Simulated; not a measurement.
input.yaml

```yaml
crystal:
  lattice:
    - [-2.0134011905, 2.0174597, 1.628841672]
    - [2.0174597, -2.0134011905, 1.628841672]
    - [2.0112172731, 2.0112172731, -1.6239220766]
  atoms:
    - { symbol: Pa, position: [0.0, 0.0, 0.0] }
hamiltonian:
  xc: pbesol
  pseudopotentials:
    kind: paw_fr
    paw:
      Pa: "pseudopotentials/Pa.paw"
basis:
  ecutwfc: 420
  fft_grid_basis: typed
kpoints:
  mp_grid: { grid: [12, 12, 11], shift: [0, 0, 0] }
magnetization:
  noncollinear: true
  spin_orbit: true
scf:
  occupations: { method: fermi_dirac, width: 0.1 }
```

Terminal output

```
Warning: the record states the generating functional pbe (its physics header spells it `PBE`), which answers neither for hamiltonian.xc's functional nor for the pbesol family's — results may be inconsistent (PPs are generated against a specific XC)
band count auto-derived: 32 (N_el = 13.0; filled up to band 13; 22 by the electrons, moments and atoms)
Engine: dft, aarch64-unknown-linux-gnu
Pseudopotentials: kind: paw_fr
Pseudopotential: Pa, paw_fr, valence charge 13, recommended cutoff 420 eV (normal) 
Functional definition: PBEsol
  exchange = pbesol_x
  correlation = pbesol_c
non-collinear run that drives no moment, with spin-orbit: no starting moment large enough to seed its density (crystal.atoms[].spin), no starting occupations that ask for one, no magnetisation constraint and no magnetic field, so the semilocal B_xc is pinned to zero
Crystal: 1 atoms, lattice volume = 26.436 Å³
Basis set: ecut = 420 eV, 529 PW (Γ)
Bands: 32, of which v1, the nominal top of the filled ones, is band 13 counted from 1 (12 counted from 0)
Symmetry: 4 space group operations + 4 with time reversal
Magnetic group: BNS 12.59 (UNI 66), of the structure as read, at distance tolerance 3.0e-5 Å
k-points: 433 of 1584
Projection manifold: j_resolved (fully-relativistic pseudo-atomic orbitals)
Non-local potential: Pa, projectors of the file, l = 0: 3, l = 1: 4, l = 2: 4, l = 3: 6
PAW form: soft (Blöchl's): semilocal exchange-correlation on the pseudo side does not see the compensation charge
PAW frozen core: Pa, regenerated for the run's functional, and the local potential with it (the file was generated under x = pbe(κ = 0.804, μ = 0.2195149727645171), c = pbe(β = 0.06672455060314922))
PAW one-centre angular grid: Pa, 590 points (default); XC on 64 Gauss nodes
Initial density: superposition of atomic densities (chi_scale 0.1, normalization cell)
Initial wavefunctions: pseudopotential atomic-orbital guess
Functional: x = pbesol(κ = 0.804, μ = 0.12345679012345678), c = pbesol(β = 0.046)
SCF iter   1: F=—  HF=-13544.525866 eV  |F-HF|=—  |Δ(HF+E_count)|=         —  Δρ=7.63e-2  dr2=1.92e0  dr2_m=0.00e0 (ungated)  ethr=3.10e-3  |M|=0.00e0 ∫|m|=0.00e0 μB  |m|>n=0.0e0 m-floor=0.0e0 τ_xc=0.0e0  β_m=0.30  ⟨swp⟩=6.0  Hψ=35978  notcnv=0  defer=130
SCF iter   2: F=—  HF=-13544.189234 eV  |F-HF|=—  |Δ(HF+E_count)|=   3.37e-1  Δρ=4.81e-2  dr2=7.77e-1  dr2_m=0.00e0 (ungated)  ethr=3.10e-3  |M|=0.00e0 ∫|m|=0.00e0 μB  |m|>n=0.0e0 m-floor=0.0e0 τ_xc=0.0e0  β_m=0.53  ⟨swp⟩=2.7  Hψ=13107  notcnv=0  defer=1428
SCF iter   3: F=—  HF=-13543.965213 eV  |F-HF|=—  |Δ(HF+E_count)|=   2.24e-1  Δρ=1.53e-2  dr2=5.75e-2  dr2_m=0.00e0 (ungated)  ethr=3.10e-3  |M|=0.00e0 ∫|m|=0.00e0 μB  |m|>n=0.0e0 m-floor=0.0e0 τ_xc=0.0e0  β_m=0.71  ⟨swp⟩=2.4  Hψ=12539  notcnv=0  defer=1426
SCF iter   4: F=—  HF=-13543.970369 eV  |F-HF|=—  |Δ(HF+E_count)|=   5.16e-3  Δρ=6.26e-3  dr2=1.22e-2  dr2_m=0.00e0 (ungated)  ethr=4.42e-4  |M|=0.00e0 ∫|m|=0.00e0 μB  |m|>n=0.0e0 m-floor=0.0e0 τ_xc=0.0e0  β_m=0.66  ⟨swp⟩=2.1  Hψ=12787  notcnv=0  defer=1202
SCF iter   5: F=—  HF=-13543.967380 eV  |F-HF|=—  |Δ(HF+E_count)|=   2.99e-3  Δρ=1.75e-3  dr2=9.42e-4  dr2_m=0.00e0 (ungated)  ethr=9.40e-5  |M|=0.00e0 ∫|m|=0.00e0 μB  |m|>n=0.0e0 m-floor=0.0e0 τ_xc=0.0e0  β_m=0.72  ⟨swp⟩=2.1  Hψ=7826  notcnv=0  defer=1184
SCF iter   6: F=—  HF=-13543.967151 eV  |F-HF|=—  |Δ(HF+E_count)|=   2.29e-4  Δρ=1.28e-4  dr2=3.97e-6  dr2_m=0.00e0 (ungated)  ethr=7.24e-6  |M|=0.00e0 ∫|m|=0.00e0 μB  |m|>n=0.0e0 m-floor=0.0e0 τ_xc=0.0e0  β_m=0.68  ⟨swp⟩=2.4  Hψ=9156  notcnv=0  defer=1182
SCF iter   7: F=—  HF=-13543.967151 eV  |F-HF|=—  |Δ(HF+E_count)|=   6.64e-8  Δρ=3.58e-5  dr2=3.41e-7  dr2_m=0.00e0 (ungated)  ethr=3.05e-8  |M|=0.00e0 ∫|m|=0.00e0 μB  |m|>n=0.0e0 m-floor=0.0e0 τ_xc=0.0e0  β_m=0.71  ⟨swp⟩=2.3  Hψ=9806  notcnv=0  defer=1182
SCF iter   8: F=-13543.967151 eV  HF=-13543.967151 eV  |F-HF|=1.73e-8  |Δ(HF+E_count)|=   4.39e-8  Δρ=8.76e-6  dr2=2.27e-8  dr2_m=0.00e0 (ungated)  ethr=7.69e-10  |M|=0.00e0 ∫|m|=0.00e0 μB  |m|>n=0.0e0 m-floor=0.0e0 τ_xc=0.0e0  ⟨swp⟩=2.0  Hψ=11541  notcnv=0
SCF 1 converged in 8 iterations: F = -13543.967151 eV  dr2 = 2.27e-8
SCF converged after 8 iterations
Magnetization: |M| = 0.0000 μB,  M = (+0.0000, +0.0000, +0.0000) μB
Absolute magnetization: 0.0000 μB (∫|m|)
  site 0: m = (+0.0000, +0.0000, +0.0000) μB, |m| = 0.0000 μB  (R = 1.34 Å)
Free energy (F): -13543.967151 eV
Harris-Foulkes:  -13543.967151 eV  (|F-HF|=1.73e-8)
Internal energy: -13543.882565 eV  (E = F + TS)
E sigma→0 (E₀):  -13543.924858 eV
Entropy (-TS):   -0.084586 eV (-84.586 meV/atom)
Fermi energy:    18.720137 eV
--- Per-component energies (eV) ---
  E_band       = 40.336480
  E_kinetic    = 248.968441
  E_local      = -317.702917  (includes V_loc(G=0)·N_el)
  E_nonlocal   = 189.554681
  E_hartree    = 100.778481
  E_xc         = -233.878513
  E_vxc        = -178.690214  (∫ρ·V_xc dr)
  E_paw        = -12354.267689  (= ΣΔE_a)
  E_vpaw       = -103.353376  (= ΣTr[D̂ρ^β])
  E_aug_tail   = 0.000004  (compensation charges beyond the density's cutoff)
  E_ewald      = -1177.490839
  E_core_change = 0.155786  (= ΣΔE_core)
  E_smearing   = -0.084586  (= −TS)
  E_closure    = 0.000000  (closes the sum)
  Σ components = -13543.967151   (vs F -13543.967151, Δ=0.00e0)
```

The run behind this took 19 s of wall time on 4 threads (processor not recorded). The program was a development build.
